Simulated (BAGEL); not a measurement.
**HF/3-21G (density fitting with cc-pvqz-jkfit) run of C6H10 (cyclohexene)**

What is the vertical singlet–triplet gap of C6H10 (cyclohexene) at HF/3-21G (density fitting with cc-pvqz-jkfit)? 

Program for the calculation: BAGEL 1.2.2.

1 further run of the same task is left out (set aside as unsound or not needed).

### Step 1. The system as given

The species is C6H10 (16 atoms), meant as a singlet with charge 0. As SMILES, `C1=CCCCC1`. Geometry: relaxed at PBE0-D4/def2-TZVP. This is one conformer, not always the lowest.

Bond lengths: C1–C2 1.329 Å, C2–C3 1.497 Å, C3–C4 1.523 Å, C4–C5 1.521 Å, C1–C6 1.497 Å, C5–C6 1.523 Å, C1–H7 1.087 Å, C2–H8 1.087 Å, C3–H9 1.095 Å, C3–H10 1.099 Å, C4–H11 1.093 Å, C4–H12 1.096 Å, C5–H13 1.093 Å, C5–H14 1.096 Å, C6–H15 1.099 Å, C6–H16 1.095 Å. Some angles: C1–C2–C3 123.4°, C2–C1–C6 123.4°, C2–C3–C4 111.9°, C3–C4–C5 110.8°, C4–C5–C6 110.8°, C1–C6–C5 111.9°, C1–C2–H8 119.3°, C3–C2–H8 117.3°, C2–C1–H7 119.3°, C6–C1–H7 117.3°.

### Step 2. The energy at HF/3-21G (density fitting with cc-pvqz-jkfit)

Contents of input.json:

```json
{ "bagel" : [

{
  "title" : "molecule",
  "basis" : "3-21g",
  "df_basis" : "cc-pvqz-jkfit",
  "angstrom" : true,
  "geometry" : [
    { "atom" : "C", "xyz" : [      -0.464050,      -0.236510,       1.452750 ] },
    { "atom" : "C", "xyz" : [       0.851280,      -0.250760,       1.262640 ] },
    { "atom" : "C", "xyz" : [       1.493350,      -0.063410,      -0.076620 ] },
    { "atom" : "C", "xyz" : [       0.487870,      -0.193190,      -1.212890 ] },
    { "atom" : "C", "xyz" : [      -0.788270,       0.571000,      -0.893930 ] },
    { "atom" : "C", "xyz" : [      -1.453320,       0.013300,       0.357340 ] },
    { "atom" : "H", "xyz" : [      -0.858780,      -0.407740,       2.450660 ] },
    { "atom" : "H", "xyz" : [       1.509460,      -0.411400,       2.112320 ] },
    { "atom" : "H", "xyz" : [       2.302040,      -0.791890,      -0.200040 ] },
    { "atom" : "H", "xyz" : [       1.979770,       0.921010,      -0.112290 ] },
    { "atom" : "H", "xyz" : [       0.927280,       0.159490,      -2.149980 ] },
    { "atom" : "H", "xyz" : [       0.243480,      -1.252050,      -1.357210 ] },
    { "atom" : "H", "xyz" : [      -1.481780,       0.537710,      -1.738640 ] },
    { "atom" : "H", "xyz" : [      -0.540980,       1.626250,      -0.729490 ] },
    { "atom" : "H", "xyz" : [      -1.978910,      -0.922190,       0.121630 ] },
    { "atom" : "H", "xyz" : [      -2.228430,       0.700370,       0.713770 ] }
  ]
},

{
  "title" : "hf"
},

{
  "title" : "print",
  "file" : "orbitals.molden",
  "orbitals" : true
}

]}
```

Launch:

```sh
$ BAGEL_NUM_THREADS=1 BAGEL input.json > input.out
```

Output:

```text
* using 1 threads per process

  ===============================================================
  ===============================================================

  *** Geometry ***

  { "atom" : "C", "xyz" : [     -0.876927,     -0.446939,      2.745300 ] },
  { "atom" : "C", "xyz" : [      1.608686,     -0.473868,      2.386044 ] },
  { "atom" : "C", "xyz" : [      2.822023,     -0.119828,     -0.144791 ] },
  { "atom" : "C", "xyz" : [      0.921941,     -0.365076,     -2.292030 ] },
  { "atom" : "C", "xyz" : [     -1.489614,      1.079034,     -1.689283 ] },
  { "atom" : "C", "xyz" : [     -2.746377,      0.025133,      0.675275 ] },
  { "atom" : "H", "xyz" : [     -1.622859,     -0.770517,      4.631076 ] },
  { "atom" : "H", "xyz" : [      2.852466,     -0.777433,      3.991706 ] },
  { "atom" : "H", "xyz" : [      4.350225,     -1.496455,     -0.378021 ] },
  { "atom" : "H", "xyz" : [      3.741223,      1.740457,     -0.212197 ] },
  { "atom" : "H", "xyz" : [      1.752305,      0.301392,     -4.062873 ] },
  { "atom" : "H", "xyz" : [      0.460111,     -2.366032,     -2.564755 ] },
  { "atom" : "H", "xyz" : [     -2.800158,      1.016125,     -3.285553 ] },
  { "atom" : "H", "xyz" : [     -1.022304,      3.073167,     -1.378536 ] },
  { "atom" : "H", "xyz" : [     -3.739598,     -1.742687,      0.229847 ] },
  { "atom" : "H", "xyz" : [     -4.211122,      1.323507,      1.348830 ] },

  Number of auxiliary basis functions:     1146

  Since a DF basis is specified, we compute 2- and 3-index integrals:
    o Being stored without compression. Storage requirement is 0.050 GB

  Number of basis functions:       74
  Number of electrons      :       46

    * METHOD: MOLECULE                             1.28

  *** RHF ***

  === Nuclear Repulsion ===
   237.9764020774

      * DIIS with orbital gradients will be used.

  === RHF iteration (3-21g) ===
      0       -231.62064855          0.01488865           0.16
      1       -231.71676558          0.00386656           0.15
      2       -231.72603884          0.00158983           0.15
      3       -231.72723520          0.00010401           0.16
      4       -231.72724392          0.00003530           0.16
      5       -231.72724474          0.00000531           0.16
      6       -231.72724476          0.00000160           0.15
      7       -231.72724477          0.00000033           0.15
      8       -231.72724477          0.00000013           0.16
      9       -231.72724477          0.00000005           0.15
     10       -231.72724477          0.00000001           0.15
     11       -231.72724477          0.00000000           0.15
    * SCF iteration converged.

    * Permanent dipole moment:
           (    0.011193,    -0.014028,     0.078302) a.u.

    * METHOD: HF                                   2.18

    * METHOD: PRINT                                0.01

  ===============================================================
```

It took 3.6 s on 1 thread of Intel Xeon 6975P-C (Granite Rapids), shared host; peak memory 0.23 GiB.

### Step 3. The triplet, same level

Contents of input.json:

```json
{ "bagel": [

{
  "title": "molecule",
  "basis": "3-21g",
  "df_basis": "cc-pvqz-jkfit",
  "angstrom": true,
  "geometry": [
    { "atom": "C", "xyz": [   -0.464050,   -0.236510,    1.452750 ] },
    { "atom": "C", "xyz": [    0.851280,   -0.250760,    1.262640 ] },
    { "atom": "C", "xyz": [    1.493350,   -0.063410,   -0.076620 ] },
    { "atom": "C", "xyz": [    0.487870,   -0.193190,   -1.212890 ] },
    { "atom": "C", "xyz": [   -0.788270,    0.571000,   -0.893930 ] },
    { "atom": "C", "xyz": [   -1.453320,    0.013300,    0.357340 ] },
    { "atom": "H", "xyz": [   -0.858780,   -0.407740,    2.450660 ] },
    { "atom": "H", "xyz": [    1.509460,   -0.411400,    2.112320 ] },
    { "atom": "H", "xyz": [    2.302040,   -0.791890,   -0.200040 ] },
    { "atom": "H", "xyz": [    1.979770,    0.921010,   -0.112290 ] },
    { "atom": "H", "xyz": [    0.927280,    0.159490,   -2.149980 ] },
    { "atom": "H", "xyz": [    0.243480,   -1.252050,   -1.357210 ] },
    { "atom": "H", "xyz": [   -1.481780,    0.537710,   -1.738640 ] },
    { "atom": "H", "xyz": [   -0.540980,    1.626250,   -0.729490 ] },
    { "atom": "H", "xyz": [   -1.978910,   -0.922190,    0.121630 ] },
    { "atom": "H", "xyz": [   -2.228430,    0.700370,    0.713770 ] }
  ]
},
{
  "title": "uhf",
  "nopen": 2
},
{
  "title": "print",
  "file": "orbitals.molden",
  "orbitals": true
}

]}
```

Launch:

```sh
$ BAGEL_NUM_THREADS=1 BAGEL input.json > input.out
```

Output:

```text
* using 1 threads per process

  ===============================================================
  ===============================================================

  *** Geometry ***

  { "atom" : "C", "xyz" : [     -0.876927,     -0.446939,      2.745300 ] },
  { "atom" : "C", "xyz" : [      1.608686,     -0.473868,      2.386044 ] },
  { "atom" : "C", "xyz" : [      2.822023,     -0.119828,     -0.144791 ] },
  { "atom" : "C", "xyz" : [      0.921941,     -0.365076,     -2.292030 ] },
  { "atom" : "C", "xyz" : [     -1.489614,      1.079034,     -1.689283 ] },
  { "atom" : "C", "xyz" : [     -2.746377,      0.025133,      0.675275 ] },
  { "atom" : "H", "xyz" : [     -1.622859,     -0.770517,      4.631076 ] },
  { "atom" : "H", "xyz" : [      2.852466,     -0.777433,      3.991706 ] },
  { "atom" : "H", "xyz" : [      4.350225,     -1.496455,     -0.378021 ] },
  { "atom" : "H", "xyz" : [      3.741223,      1.740457,     -0.212197 ] },
  { "atom" : "H", "xyz" : [      1.752305,      0.301392,     -4.062873 ] },
  { "atom" : "H", "xyz" : [      0.460111,     -2.366032,     -2.564755 ] },
  { "atom" : "H", "xyz" : [     -2.800158,      1.016125,     -3.285553 ] },
  { "atom" : "H", "xyz" : [     -1.022304,      3.073167,     -1.378536 ] },
  { "atom" : "H", "xyz" : [     -3.739598,     -1.742687,      0.229847 ] },
  { "atom" : "H", "xyz" : [     -4.211122,      1.323507,      1.348830 ] },

  Number of auxiliary basis functions:     1146

  Since a DF basis is specified, we compute 2- and 3-index integrals:
    o Being stored without compression. Storage requirement is 0.050 GB

  Number of basis functions:       74
  Number of electrons      :       46

    * METHOD: MOLECULE                             1.29

  *** Open-shell HF ***

  === Nuclear Repulsion ===
   237.9764020774

      * DIIS with orbital gradients will be used.

  === UHF iteration (3-21g) ===
      0       -231.44373470          0.03042065           0.32
      1       -231.57122027          0.00848925           0.32
      2       -231.58936769          0.00409732           0.32
      3       -231.59265911          0.00123397           0.32
      4       -231.59379016          0.00028091           0.32
      5       -231.59392327          0.00009580           0.32
      6       -231.59394327          0.00004366           0.32
      7       -231.59395064          0.00002442           0.32
      8       -231.59395333          0.00000413           0.31
      9       -231.59395336          0.00000138           0.32
     10       -231.59395338          0.00000049           0.33
     11       -231.59395338          0.00000024           0.32
     12       -231.59395338          0.00000012           0.32
     13       -231.59395338          0.00000005           0.32
     14       -231.59395338          0.00000002           0.32
     15       -231.59395338          0.00000001           0.32
     16       -231.59395338          0.00000000           0.32
    * SCF iteration converged.

    * S^2 (UHF) is 2.0232

    * Permanent dipole moment:
           (    0.007617,    -0.009516,     0.053277) a.u.

    * METHOD: UHF                                  5.76

    * METHOD: PRINT                                0.01

  ===============================================================
```

It took 7.2 s on 1 thread of Intel Xeon 6975P-C (Granite Rapids), shared host; peak memory 0.23 GiB.

### Step 4. What came out

At HF/3-21G (density fitting with cc-pvqz-jkfit):

```
                                        quantity          value
                           singlet: total energy  -231.72724 Eh
                          singlet: dipole moment         0.20 D
                            singlet: HOMO energy       -9.20 eV
                            singlet: LUMO energy        5.32 eV
                          singlet: HOMO–LUMO gap       14.52 eV
                           triplet: total energy  -231.59395 Eh
                          triplet: dipole moment         0.14 D
                                   triplet: ⟨S²⟩          2.023
vertical energy of the triplet above the singlet       3.627 eV
```

What this shows: At this shape the triplet lies 3.63 eV (350 kJ/mol) above the singlet.
